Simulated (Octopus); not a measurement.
# CH4O (methanol) at BLYP-D2 (scalar, in the pseudopotentials, hgh_lda potentials, box margin 4 angstrom, extra states 0, grid spacing 0.12 angstrom, mix field default)

What is the energy change on altering one bond length of CH4O (methanol) at BLYP-D2 (scalar, in the pseudopotentials, hgh_lda potentials, box margin 4 angstrom, extra states 0, grid spacing 0.12 angstrom, mix field default)? 

The calculation is run with Octopus 16.4.

5 further runs of the same task are left out: 1 that didn't finish, 4 set aside as unsound or not needed.

## Step 1: The system as given

CH4O has 6 atoms, charge 0, and is taken as a singlet. SMILES: `CO`. The shape is that of a PBE0-D4/def2-TZVP optimisation.

Bond lengths: C1–O2 1.409 Å, C1–H3 1.090 Å, C1–H4 1.097 Å, C1–H5 1.097 Å, O2–H6 0.959 Å. Angles: C1–O2–H6 108.5°, O2–C1–H3 107.0°, O2–C1–H4 112.4°, O2–C1–H5 112.4°, H3–C1–H4 108.1°, H3–C1–H5 108.1°, H4–C1–H5 108.6°.

## Step 2: Energy and forces at BLYP-D2 (scalar, in the pseudopotentials, hgh_lda potentials, box margin 4 angstrom, extra states 0, grid spacing 0.12 angstrom, mix field default)

geometry.xyz reads:

```xyz
6

C     -0.088417    -0.207400    -0.275700
O     -0.165017     0.316500     1.030100
H     -0.864717    -0.968400    -0.360900
H      0.878783    -0.683600    -0.479200
H     -0.272717     0.554400    -1.043400
H      0.512083     0.988500     1.129100
```

Launch:

```console
$ OMP_NUM_THREADS=1 octopus > gs.log
```

What it wrote:

```text
Version                : 16.4
************************** Calculation Mode **************************
Input: [CalculationMode = gs]
Input: [SpinComponents = unpolarized]
******************************* Space ********************************
Octopus will run in 3 dimension(s).
Octopus will treat the system as periodic in 0 dimension(s).
Input: [AllElectronType = no]
Input: [PseudopotentialSet = hgh_lda]
Reading Coordinates from geometry.xyz
****************************** Species *******************************
  Species 'C'
    type             : pseudopotential
    file format      : HGH
    valence charge   : 4.0
    atomic number    :   6
    form on file     : kleinman-bylander
    lmax             : 1
    llocal           : -1
    projectors per l : 3
    total projectors : 6
    application form : kleinman-bylander
    orbitals         :  4
    bound orbitals   :  4
  Species 'O'
    type             : pseudopotential
    file format      : HGH
    valence charge   : 6.0
    atomic number    :   8
    form on file     : kleinman-bylander
    lmax             : 1
    llocal           : -1
    projectors per l : 3
    total projectors : 6
    application form : kleinman-bylander
    orbitals         :  4
    bound orbitals   :  4
  Species 'H'
    type             : pseudopotential
    file format      : HGH
[... 33 lines left out ...]
** Warning:
[... 10 lines left out ...]
** Warning:
[... 43 lines left out ...]
** Warning:
[... 34 lines left out ...]
Converged eigenvectors: 0
#  State  Eigenvalue [eV]  Occupation    Error
[... 11 lines left out ...]
Converged eigenvectors: 0
#  State  Eigenvalue [eV]  Occupation    Error
[... 51 lines left out ...]
Converged eigenvectors: 0
#  State  Eigenvalue [eV]  Occupation    Error
[... 11 lines left out ...]
Converged eigenvectors: 0
#  State  Eigenvalue [eV]  Occupation    Error
[... 8 lines left out ...]
Info: SCF converged in   17 iterations
** Warning:
**   Some of the states are not fully converged!
[... 1 line left out ...]
Octopus emitted 3 warnings.
[... 3 lines left out ...]
  or contact the octopus developers for details.
```

Run time: 34 s. Hardware: 1 thread of Arm Neoverse V1, shared host; peak memory 0.25 GiB.

## Step 3: The distorted shape

geometry.xyz reads:

```xyz
6

C     -0.075650    -0.294718    -0.493336
O     -0.190550     0.491135     1.465372
H     -0.851950    -1.055718    -0.578536
H      0.891550    -0.770918    -0.696836
H     -0.259950     0.467082    -1.261036
H      0.486550     1.163135     1.564372
```

Launch:

```console
$ OMP_NUM_THREADS=1 octopus > gs.log
```

What it wrote:

```text
Version                : 16.4
************************** Calculation Mode **************************
Input: [CalculationMode = gs]
Input: [SpinComponents = unpolarized]
******************************* Space ********************************
Octopus will run in 3 dimension(s).
Octopus will treat the system as periodic in 0 dimension(s).
Input: [AllElectronType = no]
Input: [PseudopotentialSet = hgh_lda]
Reading Coordinates from geometry.xyz
****************************** Species *******************************
  Species 'C'
    type             : pseudopotential
    file format      : HGH
    valence charge   : 4.0
    atomic number    :   6
    form on file     : kleinman-bylander
    lmax             : 1
    llocal           : -1
    projectors per l : 3
    total projectors : 6
    application form : kleinman-bylander
    orbitals         :  4
    bound orbitals   :  4
  Species 'O'
    type             : pseudopotential
    file format      : HGH
    valence charge   : 6.0
    atomic number    :   8
    form on file     : kleinman-bylander
    lmax             : 1
    llocal           : -1
    projectors per l : 3
    total projectors : 6
    application form : kleinman-bylander
    orbitals         :  4
    bound orbitals   :  4
  Species 'H'
    type             : pseudopotential
    file format      : HGH
[... 33 lines left out ...]
** Warning:
[... 10 lines left out ...]
** Warning:
[... 43 lines left out ...]
** Warning:
[... 34 lines left out ...]
Converged eigenvectors: 0
#  State  Eigenvalue [eV]  Occupation    Error
[... 11 lines left out ...]
Converged eigenvectors: 0
#  State  Eigenvalue [eV]  Occupation    Error
[... 63 lines left out ...]
Converged eigenvectors: 0
#  State  Eigenvalue [eV]  Occupation    Error
[... 12 lines left out ...]
Converged eigenvectors: 0
#  State  Eigenvalue [eV]  Occupation    Error
[... 8 lines left out ...]
Info: SCF converged in   21 iterations
** Warning:
**   Some of the states are not fully converged!
[... 1 line left out ...]
Octopus emitted 3 warnings.
[... 3 lines left out ...]
  or contact the octopus developers for details.
```

It took 50 s on 1 thread of Arm Neoverse V1, shared host; peak memory 0.27 GiB.

## Step 4: Outcome

At BLYP-D2 (scalar, in the pseudopotentials, hgh_lda potentials, box margin 4 angstrom, extra states 0, grid spacing 0.12 angstrom, mix field default):

| quantity | value |
| --- | --- |
| first shape: total energy | -24.15541 Eh |
| first shape: dipole moment | 1.62 D |
| first shape: HOMO energy | -6.31 eV |
| first shape: dispersion energy | -2.68 kJ/mol |
| distorted shape: total energy | -24.06632 Eh |
| distorted shape: dipole moment | 2.79 D |
| distorted shape: HOMO energy | -6.19 eV |
| distorted shape: dispersion energy | -5.16 kJ/mol |
| distorted shape: largest force on an atom | 3.612 eV/Å |
| energy change with the C1–O2 bond stretched from 1.409 to 2.114 Å | 2.424 eV |

What this shows: One bond (distorted shape) is far stretched, which a spin-restricted single reference describes badly; a broken-symmetry solution may lie lower. With the C1–O2 bond stretched from 1.409 to 2.114 Å the energy rises by 2.42 eV (234 kJ/mol). The first shape isn't relaxed at this level, so the change isn't measured from a minimum. A restricted reference can't describe the breaking bond well at this length.
